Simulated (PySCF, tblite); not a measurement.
Energy landscape of H2Li, doublet: collinear Li-H-H surface. Scanned: Li-H distance and H-H distance.

- GFN2-xTB, 300 K electronic temperature (tblite)
- UHF/cc-pVTZ (PySCF)
- M06-2X = unrestricted M06-2X/cc-pVTZ (PySCF)

Energies in eV at chosen points (x: Li-H distance (Å); y: H-H distance (Å)), relative to x = 4.64, y = 0.74:

```csv
method,"(1.36, 0.80)","(1.36, 0.94)","(3.92, 1.11)","(1.73, 0.80)","(2.40, 0.68)","(2.64, 1.22)","(2.96, 0.68)"
GFN2-xTB,-0.098,-0.174,0.556,-0.263,0.058,0.106,0.077
UHF,1.190,1.712,1.420,0.574,0.247,2.009,0.141
M06-2X,1.047,1.448,1.324,0.430,0.185,1.777,0.129
```
